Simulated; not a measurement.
Chalcopyrite AgGaSe2 was calculated with PBE (PAW).

Numerical settings: plane-wave cutoff 520 eV, 8×8×8 k mesh, Fermi–Dirac smearing 0.01 eV, no spin polarisation, scalar-relativistic PAW data made under PBE.

Shape and atoms are relaxed at each volume.

Pressure at four volumes; x = ln(V/25.734 Å³). One pressure is withheld.

```csv
V (Å³/atom),x,P (GPa)
24.705,-0.0408,?
25.219,-0.0202,1.06
25.734,0.0000,-0.01
26.763,0.0392,-1.80
```

### Question
Pass a parabola P(x) through the three rows shown, estimate the bulk modulus and its pressure derivative near zero pressure, and predict the withheld pressure.

### Answer
Slopes between the rows: (-0.01 − (1.06))/(0.0000 − (-0.0202)) = -52.97 and (-1.80 − (-0.01))/(0.0392 − (0.0000)) = -45.66 GPa. Their difference over the span 0.0594 is c = 7.31/0.0594 = 123.1 GPa, so P(x) = 1.06 + (-52.97)(x − (-0.0202)) + 123.1 (x − (-0.0202))(x − (0.0000)). At the middle row B = −dP/dx = −[-52.97 + 123.1 × 0.0202] = 50.5 GPa, and B′ = dB/dP = 2c/B = 4.9. At x = -0.0408 the parabola gives 2.25 GPa; the run gives 2.26 GPa. The Birch–Murnaghan fit to the energies at all volumes has B0 = 50.3 GPa and B′ = 4.9.
